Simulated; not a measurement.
Results of G0W0@PBEsol (plane waves, hard PAW, contour deformation) for litharge PbO.

The same calculation (at the measured cell, 19.842 Å³/atom) with different numerical settings; throughout: k mesh 2×2×2:

| run | response cutoff (eV) | empty bands | quasiparticle gap on the mesh (eV) | quasiparticle gap at Γ (eV) | rough time |
|---|---|---|---|---|---|
| 1 | 100 | 331 | 1.454 | 2.897 | 100 core-s |
| 2 | 150 | 608 | 1.601 | 3.010 | 5 core-min |
| 3 | 200 | 936 | 1.695 | 3.081 | 10 core-min |
| 4 | 250 | 1309 | 1.748 | 3.121 | 30 core-min |
| 5 | 300 | 1720 | ___ | ___ | 60 core-min |

Problem. Complete the blanks.

Solution. 
- 5, quasiparticle gap on the mesh (eV): 1.780
- 5, quasiparticle gap at Γ (eV): 3.145

In the column quasiparticle gap on the mesh (eV) the first row differs from the last by -0.326 and the next to last by -0.032.

The last row is no converged limit: other settings stay fixed.

Spin–orbit coupling is not included.

Note: filled d or f shells below the valence bands can shift G0W0 gaps through exchange with them, which wasn't tested here.
